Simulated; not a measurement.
C3H4, SMILES `[CH]C=C` (charge 0, multiplicity 3).

Cartesian coordinates (Å):
SMILES: [CH]C=C
```xyz
7

C      1.4467    -0.2100    -0.2590
C      0.3370     0.4225     0.2127
C     -0.9594    -0.0302     0.0730
H      1.6534    -1.1204    -0.8033
H      0.4908     1.3627     0.7423
H     -1.1778    -0.9586    -0.4409
H     -1.7907     0.5342     0.4753
```
Charge 0, spin multiplicity 3.

### Question
Give the natural occupations of the active orbitals, the CASSCF energy and the corrected energy for frozen-core fic-MRCISD+Q@CASSCF(6e,6o)/cc-pVTZ // PBE0-D3(BJ)/def2-TZVP.

### Answer

* **natural occupations**: 1.98, 1.91, 1.00, 1.00, 0.09, 0.02
* **CASSCF energy**: -115.9073 Ha
* **corrected energy**: -116.3383 Ha
* **weight of the reference**: 0.893
